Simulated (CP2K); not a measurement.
**C3H5FO2 (SMILES CC1OC(F)O1): AM1**

Aim: the energy change on altering one bond length of C3H5FO2 at AM1, from 2 runs. 

The results are computed with CP2K 2026.2.

5 further runs of the same task are left out: 1 that didn't finish, 4 set aside as unsound or not needed.

## (1) The structure to begin with

C3H5FO2 has 11 atoms, charge 0, and is taken as a singlet. As SMILES, `CC1OC(F)O1`. The shape comes from a force field and isn't a relaxed structure.

Bond lengths: C1–C2 1.526 Å, C2–O3 1.443 Å, O3–C4 1.377 Å, C4–F5 1.311 Å, C2–O6 1.440 Å, C4–O6 1.455 Å, C1–H7 1.049 Å, C1–H8 1.070 Å, C1–H9 1.166 Å, C2–H10 1.101 Å, C4–H11 1.161 Å. Some angles: C1–C2–O3 111.4°, C1–C2–O6 114.8°, O3–C2–O6 87.8°, C2–O3–C4 88.4°, O3–C4–F5 119.1°, O3–C4–O6 89.7°, F5–C4–O6 115.4°, C2–O6–C4 85.6°, C1–C2–H10 113.1°, O3–C2–H10 114.6°.

## (2) Energy and forces at AM1

File molecule.xyz:

```xyz
11

C      0.206700    -0.324100     1.549800
C      0.403400     0.226100     0.139800
O      0.275200    -0.812400    -0.853500
C     -0.449500     0.068100    -1.626000
F      0.159600     0.728000    -2.581700
O     -0.763900     0.843100    -0.435000
H      1.023000    -0.893000     1.883100
H     -0.712800    -0.869500     1.585800
H      0.053200     0.572200     2.280100
H      1.306700     0.846900     0.040400
H     -1.436300    -0.442400    -1.962200
```

File gas.inp:

```
&GLOBAL
    PROJECT_NAME gas
    RUN_TYPE ENERGY_FORCE
    PRINT_LEVEL MEDIUM
&END GLOBAL
&FORCE_EVAL
    METHOD QS
    &DFT
        &QS
            METHOD AM1
            EPS_DEFAULT 1.0E-10
            &SE
                &COULOMB
                    CUTOFF [angstrom] 50
                    RC_RANGE [angstrom] 0
                &END COULOMB
                &EXCHANGE
                    CUTOFF [angstrom] 50
                    RC_RANGE [angstrom] 0
                &END EXCHANGE
            &END SE
        &END QS
        &POISSON
            PERIODIC NONE
            POISSON_SOLVER ANALYTIC
        &END POISSON
        &SCF
            SCF_GUESS ATOMIC
            EPS_SCF 1.0E-07
            MAX_SCF 40
            &OT
                MINIMIZER DIIS
                PRECONDITIONER FULL_SINGLE_INVERSE
            &END OT
            &OUTER_SCF
                EPS_SCF 1.0E-07
                MAX_SCF 8
            &END OUTER_SCF
        &END SCF
        &PRINT
            &MOMENTS
                PERIODIC F
                REFERENCE COM
                MAX_MOMENT 1
            &END MOMENTS
            &MO_CUBES
                NLUMO 1
                NHOMO -1
                WRITE_CUBE F
            &END MO_CUBES
            &HIRSHFELD OFF
            &END HIRSHFELD
        &END PRINT
    &END DFT
    &SUBSYS
        &CELL
            ABC 14.7 13.7 16.9
            PERIODIC NONE
        &END CELL
        &TOPOLOGY
            COORD_FILE_NAME molecule.xyz
            COORD_FILE_FORMAT XYZ
            &CENTER_COORDINATES
            &END CENTER_COORDINATES
        &END TOPOLOGY
    &END SUBSYS
    &PRINT
        &FORCES ON
        &END FORCES
    &END PRINT
&END FORCE_EVAL
```

Launch:

```bash
$ OMP_NUM_THREADS=1 cp2k.psmp gas.inp > gas.out
```

Log:

```text
CP2K| version string:                                       CP2K version 2026.2
[...]
 GLOBAL| Method name                                                        CP2K
[...]
 GLOBAL| Run type                                                   ENERGY_FORCE
[...]
                             - Atoms:                                         11
[...]
                             - Spherical basis functions:                     29
[...]
 Number of electrons:                                                         36
[...]
     1 OT DIIS     0.80E-01    0.0     0.32171124       -50.0506428057 -5.01E+01
[...]
    23 OT DIIS     0.80E-01    0.0     0.00000007       -57.9913916028 -1.65E-12
  *** SCF run converged in    23 steps ***
  Core-core repulsion energy [eV]:                           3455.07803855680504
  Core Hamiltonian energy [eV]:                             -2580.25175075395600
  Two-electron integral energy [eV]:                        -4905.70461016375612
  Electronic energy [eV]:                                   -5033.10405583583452
  Total energy [eV]:                                        -1578.02601727902925
  Atomic reference energy [eV]:                              1573.43198828308937
  Heat of formation [kcal/mol]:                              -105.94083379567516
[...]
 SE_DIPOLE| Moment [Debye]         -0.27403429       0.23784207      -1.04887661
 SE_DIPOLE| Derivative [a.u.]       0.00000000       0.00000000       0.00000000
 *** WARNING in qs_scf_post_se.F:140 :: Printing of MO cube files not ***
 *** implemented for Semi-Empirical method.                           ***
 ENERGY| Total FORCE_EVAL ( QS ) energy [hartree]            -57.991391602777327
 FORCES| Atomic forces [hartree/bohr]
 FORCES|   Atom     x               y               z               |f|
 FORCES|      1 -1.99597138E-02  7.10324395E-02 -7.62270728E-03   7.41761640E-02
 FORCES|      2  2.64745115E-03 -1.54104636E-02  6.21798334E-02   6.41157006E-02
 FORCES|      3  7.11400674E-02 -4.76528774E-02  2.80963369E-03   8.56714652E-02
 FORCES|      4 -1.26740391E-01 -2.19426589E-02 -1.40855747E-02   1.29394785E-01
 FORCES|      5  3.15521664E-02  2.36720924E-02 -1.88099983E-02   4.37003799E-02
 FORCES|      6  2.10651058E-03  4.04283057E-02 -9.89071537E-03   4.16738712E-02
 FORCES|      7  3.70128030E-02 -2.53971334E-02  1.02933850E-02   4.60534010E-02
 FORCES|      8 -2.71879188E-02 -2.16927729E-02  6.32090272E-04   3.47873376E-02
 FORCES|      9  6.30347904E-03 -1.60565757E-02 -1.69029341E-02   2.41507070E-02
 FORCES|     10  8.99010807E-03  4.70500678E-03 -3.89919805E-03   1.08702749E-02
 FORCES|     11  1.41354379E-02  8.31463741E-03 -4.70381464E-03   1.70607641E-02
 FORCES| Sum    -1.69655956E-15  3.16413562E-15 -8.32667268E-17
 FORCES| Total atomic force                                       3.59123961E-15
[...]
```

It took 0.8 s on 1 thread of Arm Neoverse V1, shared host.

## (3) The distorted shape, same level

File molecule.xyz:

```xyz
11

C      1.193531     0.186416     1.886010
C      1.390231     0.736616     0.476010
O      1.262031    -0.301884    -0.517290
C      0.537331     0.578616    -1.289790
F      1.146431     1.238516    -2.245490
O      0.222931     1.353616    -0.098790
H      2.009831    -0.382484     2.219310
H      0.274031    -0.358984     1.922010
H      1.040031     1.082716     2.616310
H      2.293531     1.357416     0.376610
H     -1.436300    -0.442400    -1.962200
```

File mol.inp:

```
&FORCE_EVAL
 METHOD QS
 &DFT
  ! Quickstep
  &QS
   METHOD AM1
   EPS_DEFAULT 1.0E-10
   &SE
    &COULOMB
     CUTOFF [angstrom] 50
     RC_RANGE [angstrom] 0
    &END COULOMB
    &EXCHANGE
     CUTOFF [angstrom] 50
     RC_RANGE [angstrom] 0
    &END EXCHANGE
   &END SE
  &END QS
  ! no periodic images
  &POISSON
   PERIODIC NONE
   POISSON_SOLVER ANALYTIC
  &END POISSON
  &SCF
   SCF_GUESS ATOMIC
   EPS_SCF 1.0E-07
   MAX_SCF 40
   &OT
    MINIMIZER DIIS
    PRECONDITIONER FULL_SINGLE_INVERSE
   &END OT
   &OUTER_SCF
    EPS_SCF 1.0E-07
    MAX_SCF 8
   &END OUTER_SCF
  &END SCF
  &PRINT
   &MOMENTS
    PERIODIC F
    REFERENCE COM
    MAX_MOMENT 1
   &END MOMENTS
   &MO_CUBES
    NLUMO 1
    NHOMO -1
    WRITE_CUBE F
   &END MO_CUBES
   &HIRSHFELD OFF
   &END HIRSHFELD
  &END PRINT
 &END DFT
 ! structure
 &SUBSYS
  ! vacuum box
  &CELL
   ABC 15.7 13.8 16.9
   PERIODIC NONE
  &END CELL
  &TOPOLOGY
   COORD_FILE_NAME molecule.xyz
   COORD_FILE_FORMAT XYZ
   &CENTER_COORDINATES
   &END CENTER_COORDINATES
  &END TOPOLOGY
 &END SUBSYS
 ! extra output
 &PRINT
  &FORCES ON
  &END FORCES
 &END PRINT
&END FORCE_EVAL
&GLOBAL
 PROJECT_NAME mol
 RUN_TYPE ENERGY_FORCE
 PRINT_LEVEL MEDIUM
&END GLOBAL
```

Launch:

```bash
$ OMP_NUM_THREADS=1 cp2k.psmp mol.inp > mol.out
```

Log (excerpt; [...] marks lines left out):

```text
CP2K| version string:                                       CP2K version 2026.2
[...]
 GLOBAL| Method name                                                        CP2K
[...]
 GLOBAL| Run type                                                   ENERGY_FORCE
[...]
                             - Atoms:                                         11
[...]
                             - Spherical basis functions:                     29
[...]
 Number of electrons:                                                         36
[...]
     1 OT DIIS     0.80E-01    0.0     0.31918870       -50.1649231719 -5.02E+01
[...]
    23 OT DIIS     0.80E-01    0.0     0.00000007       -57.8003795091 -1.07E-12
  *** SCF run converged in    23 steps ***
  Core-core repulsion energy [eV]:                           3395.80317708817347
  Core Hamiltonian energy [eV]:                             -2571.60326555396205
  Two-electron integral energy [eV]:                        -4794.05645081928014
  Electronic energy [eV]:                                   -4968.63149096360212
  Total energy [eV]:                                        -1572.82831387542842
  Atomic reference energy [eV]:                              1573.43198828308937
  Heat of formation [kcal/mol]:                                13.92106365571887
[...]
 SE_DIPOLE| Moment [Debye]          0.22705845       0.48793357      -0.81863772
 SE_DIPOLE| Derivative [a.u.]       0.00000000       0.00000000       0.00000000
 *** WARNING in qs_scf_post_se.F:140 :: Printing of MO cube files not ***
 *** implemented for Semi-Empirical method.                           ***
 ENERGY| Total FORCE_EVAL ( QS ) energy [hartree]            -57.800379509052007
[...]
```

Run time: 0.78 s. Hardware: 1 thread of Arm Neoverse V1, shared host.

## (4) Summary of results

At AM1:

```
                                                          quantity            value
                                         first shape: total energy     -57.99139 Eh
                                        first shape: dipole moment           1.11 D
            first shape: heat of formation at this unrelaxed shape  -105.9 kcal/mol
                             first shape: largest force on an atom       6.654 eV/Å
                                     distorted shape: total energy     -57.80038 Eh
                                    distorted shape: dipole moment           0.98 D
        distorted shape: heat of formation at this unrelaxed shape    13.9 kcal/mol
                         distorted shape: largest force on an atom       5.550 eV/Å
energy change with the C4–H11 bond stretched from 1.161 to 2.322 Å         5.198 eV
```

In words: One bond (distorted shape) is far stretched, which a spin-restricted single reference describes badly. With the C4–H11 bond stretched from 1.161 to 2.322 Å the energy rises by 5.20 eV (502 kJ/mol). The first shape isn't relaxed at this level, so the change isn't measured from a minimum. A restricted reference can't describe the breaking bond well at this length. 
